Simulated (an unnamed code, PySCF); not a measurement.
Wanted: the gas-phase enthalpy of formation of ClC1(Cl)C[SiH2]C1 [3,3-dichlorosiletane] at 298 K. Reaction (SMILES): ClC1(Cl)C[SiH2]C1 [3,3-dichlorosiletane] + 5 C (CH4) + [SiH4] (SiH4) → 2 CC (C2H6) + 2 CCl (CH3Cl) [chloromethane] + 2 C[SiH3] [methylsilane]; bond separation energy.

Structures are relaxed separately at B3LYP-D3(BJ)/def2-TZVP in the unnamed code, one conformer each, not searched for the lowest. Valence correlation only, unless marked. UHF or UKS for open shells. No spin-orbit coupling. No relativistic terms. CBS marks a two-point X^-3 extrapolation of the correlation energy; Hartree-Fock from the larger set. The bracket is a focal-point correction in the basis named. Thermal terms are rigid-rotor harmonic-oscillator values from B3LYP-D3(BJ) frequencies (PySCF) at 298.15 K and 1 atm. 1 Eh = 627.5095 kcal/mol. PBE is always shown; the other two functionals were drawn at random. The atomisation route leaves out scalar relativity and anharmonic zero-point terms, the atoms' spin-orbit terms, and in the frozen-core level the core correlation. Atomic data: G2/97 table in ASE, which holds older values for B and Si.

Tabulated enthalpies of formation of the partners: C (CH4) -17.8 kcal/mol, ATcT 1.112; CC (C2H6) -20.0 kcal/mol, ATcT 1.112; CCl (CH3Cl) -19.7 kcal/mol, ATcT 1.112; C[SiH3] -7.0 kcal/mol, G2/97 table; [SiH4] (SiH4) 8.2 kcal/mol, G2/97 table. G2/97 and CRC values are older and not checked against later work.

```csv
level,computed ΔH of the reaction (kcal/mol),ΔHf by atomisation and measured atoms (kcal/mol)
PBE/def2-TZVPD (unnamed code),-8.7,-21.1
B3LYP-D3(BJ)/def2-TZVPD (unnamed code + dftd3),-9.2,-0.8
wB97M-V/def2-TZVPD (unnamed code),-8.3,-9.9
"RI-MP2/CBS(cc-pV(T+d)Z,cc-pV(Q+d)Z)+[CCSD(T)-MP2]/cc-pV(T+d)Z (unnamed code)",-7.7,-6.3
```

Problem. Derive ΔHf from the reaction at each level, and compare how far the levels part by the two routes.

Solution. 
The partners sum to -12.6 kcal/mol (products minus other reactants), so ΔHf = (-12.6 - ΔH):
- PBE/def2-TZVPD: -3.9
- B3LYP-D3(BJ)/def2-TZVPD: -3.4
- wB97M-V/def2-TZVPD: -4.3
- RI-MP2/CBS(cc-pV(T+d)Z,cc-pV(Q+d)Z)+[CCSD(T)-MP2]/cc-pV(T+d)Z: -4.9
All levels span 1.5 kcal/mol by the reaction and 20.3 by atomisation; without PBE they span 1.5 and 9.1. The target has no sound value in the tables used.
